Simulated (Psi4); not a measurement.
# NH2 (SMILES [NH2]): UTPSS/def2-TZVPPD

What is the vertical doublet–quartet gap of NH2 at UTPSS/def2-TZVPPD? 

Program for the calculation: Psi4 1.11.

### Step 1. The structure to begin with

NH2 has 3 atoms, charge 0, and is taken as a doublet. SMILES: `[NH2]`. The shape is that of a PBE0-D4/def2-TZVP optimisation.

Bond lengths: N1–H2 1.027 Å, N1–H3 1.027 Å. Angles: H2–N1–H3 103.1°.

### Step 2. The energy at UTPSS/def2-TZVPPD

File h2n.xyz:

```xyz
3
H2N
N      0.337090    -0.200010     0.166180
H      0.130750     0.805920     0.159430
H     -0.467840    -0.605900    -0.325600
```

File run.py:

```python
import psi4

psi4.set_memory('2200 MB')
psi4.set_num_threads(1)
psi4.set_output_file('psi4.out', False)

with open('h2n.xyz') as f:
    atoms = ''.join(f.readlines()[2:])
geom = psi4.geometry('0 2\n' + atoms + 'symmetry c1')

options = {'basis': 'def2-TZVPPD', 'reference': 'uks', 'puream': True, 'e_convergence': 1e-09, 'd_convergence': 1e-08, 'scf_type': 'pk', 'dft_radial_points': 99, 'dft_spherical_points': 590, 'maxiter': 100}
psi4.set_options(options)

energy_value, wavefunction = psi4.energy('tpss', return_wfn=True)
psi4.oeprop(wavefunction, 'LOWDIN_CHARGES', 'DIPOLE', 'MAYER_INDICES')
print('E =', round(energy_value, 9))
```

Run with:

```bash
$ python run.py
```

psi4.out:

```text
[...]
  Running in c1 symmetry.
[...]
  Nuclear repulsion =    7.543471872528530
[...]
  Multiplicity = 2
[...]
  Nalpha       = 5
  Nbeta        = 4
[...]
    Number of basis functions: 71
[...]
   @UKS iter   1:   -55.77076370450596   -2.82504e-01   8.06123e-03 ADIIS/DIIS
[...]
   @UKS iter  10:   -55.91229362270099   -8.10019e-13   1.47433e-09 DIIS
[...]
   @S^2 Observed:                7.536761520E-01
[...]
    Orbital Energies [Eh]
    ---------------------
    Alpha Occupied:
       1A    -14.136653     2A     -0.799303     3A     -0.432354
       4A     -0.290269     5A     -0.280399
    Alpha Virtual:
       6A     -0.004122     7A      0.070076     8A      0.112530
       9A      0.117587    10A      0.145449    11A      0.163579
      12A      0.175770    13A      0.231867    14A      0.270573
      15A      0.276972    16A      0.290082    17A      0.343333
      18A      0.423746    19A      0.423912    20A      0.532678
      21A      0.539546    22A      0.555076    23A      0.596457
      24A      0.672282    25A      0.762834    26A      0.856629
[...]
  @UKS Final Energy:   -55.91229362270099
   => Energetics <=
    Nuclear Repulsion Energy =              7.5434718725285297
    One-Electron Energy =                 -90.1954685587888747
    Two-Electron Energy =                  34.3468927206284818
    DFT Exchange-Correlation Energy =      -7.6071896570691298
    Empirical Dispersion Energy =           0.0000000000000000
    VV10 Nonlocal Energy =                  0.0000000000000000
    Total Energy =                        -55.9122936227009930
[...]
 Multipole Moments:
 ------------------------------------------------------------------------------------
     Multipole            Electronic (a.u.)      Nuclear  (a.u.)        Total (a.u.)
 ------------------------------------------------------------------------------------
 L = 1.  Multiply by 2.5417464519 to convert [e a0] to [Debye]
 Dipole X            :          0.3275545           -0.9230241           -0.5954696
 Dipole Y            :         -0.1753130            0.4940110            0.3186980
 Dipole Z            :         -0.0000000            0.0000000           -0.0000000
 Magnitude           :                                                    0.6753906
[...]
```

On the terminal:

```text
E = -55.912293623
```

Wall time 42 s (1 thread of Intel Xeon at 2.50GHz (Skylake/Cascade Lake), shared host); peak memory 1.1 GiB.

### Step 3. The quartet: energy and forces at UTPSS/def2-TZVPPD

File calc.in:

```
memory 2200 MB

molecule geom {
  0 4
  N
  H 1 R2
  H 1 R3 2 A3

  R2 = 1.026897
  R3 = 1.026892
  A3 = 103.0934
  symmetry c1
  no_reorient
  no_com
}

set {
  basis def2-TZVPPD
  reference uks
  puream true
  e_convergence 1e-09
  d_convergence 1e-08
  scf_type pk
  dft_radial_points 99
  dft_spherical_points 590
  maxiter 100
}

E, wfn = gradient('tpss', return_wfn=True)
print_variables()
```

Run with:

```bash
$ psi4 -i calc.in -o calc.out -n 1
```

calc.out:

```text
[...]
  Running in c1 symmetry.
[...]
  Nuclear repulsion =    7.543469834310265
[...]
  Multiplicity = 4
[...]
  Nalpha       = 6
  Nbeta        = 3
[...]
    Number of basis functions: 71
[...]
   @UKS iter   1:   -55.61049695838601   -1.22237e-01   3.89058e-03 ADIIS/DIIS
[...]
   @UKS iter  10:   -55.64232606420387   -7.38964e-13   6.95825e-09 DIIS
[...]
   @S^2 Observed:                3.753537523E+00
[...]
    Orbital Energies [Eh]
    ---------------------
    Alpha Occupied:
       1A    -14.337201     2A     -0.965657     3A     -0.574136
       4A     -0.529563     5A     -0.446500     6A     -0.078073
    Alpha Virtual:
       7A     -0.016575     8A      0.034604     9A      0.062928
      10A      0.082547    11A      0.094063    12A      0.125662
      13A      0.176284    14A      0.193166    15A      0.200478
      16A      0.211312    17A      0.276303    18A      0.347339
      19A      0.356999    20A      0.432481    21A      0.454981
      22A      0.465914    23A      0.521029    24A      0.584524
      25A      0.691907    26A      0.787038    27A      0.841406
[...]
  @UKS Final Energy:   -55.64232606420387
   => Energetics <=
    Nuclear Repulsion Energy =              7.5434698343102653
    One-Electron Energy =                 -88.6170643798476902
    Two-Electron Energy =                  32.9251179407752943
    DFT Exchange-Correlation Energy =      -7.4938494594417513
    Empirical Dispersion Energy =           0.0000000000000000
    VV10 Nonlocal Energy =                  0.0000000000000000
    Total Energy =                        -55.6423260642038713
[...]
 Multipole Moments:
 ------------------------------------------------------------------------------------
     Multipole            Electronic (a.u.)      Nuclear  (a.u.)        Total (a.u.)
 ------------------------------------------------------------------------------------
 L = 1.  Multiply by 2.5417464519 to convert [e a0] to [Debye]
 Dipole X            :          1.3730020           -0.8198494            0.5531526
 Dipole Y            :          1.0903382           -0.6510514            0.4392867
 Dipole Z            :          0.0000000            0.0000000            0.0000000
 Magnitude           :                                                    0.7063644
[...]
  -Total Gradient:
     Atom            X                  Y                   Z
    ------   -----------------  -----------------  -----------------
       1        0.000480574177     0.000382751937     0.000000000000
       2       -0.048341548625     0.060369294160     0.000000000000
       3        0.047849437173    -0.060761209470    -0.000000000000
[...]
```

Run time: 47 s. Hardware: 1 thread of Intel Xeon at 2.50GHz (Skylake/Cascade Lake), shared host; peak memory 1.1 GiB.

### Step 4. Results

Level: UTPSS/def2-TZVPPD.

```
                                        quantity         value
                           doublet: total energy  -55.91229 Eh
                          doublet: dipole moment        1.72 D
     doublet: HOMO energy (highest over α and β)      -7.33 eV
      doublet: LUMO energy (lowest over α and β)      -4.05 eV
                                   doublet: ⟨S²⟩         0.754
                           quartet: total energy  -55.64233 Eh
                          quartet: dipole moment        1.80 D
     quartet: HOMO energy (highest over α and β)      -2.12 eV
                                   quartet: ⟨S²⟩         3.754
               quartet: largest force on an atom    3.977 eV/Å
vertical energy of the quartet above the doublet      7.346 eV
```

What this shows: At this shape the quartet lies 7.35 eV (709 kJ/mol) above the doublet.
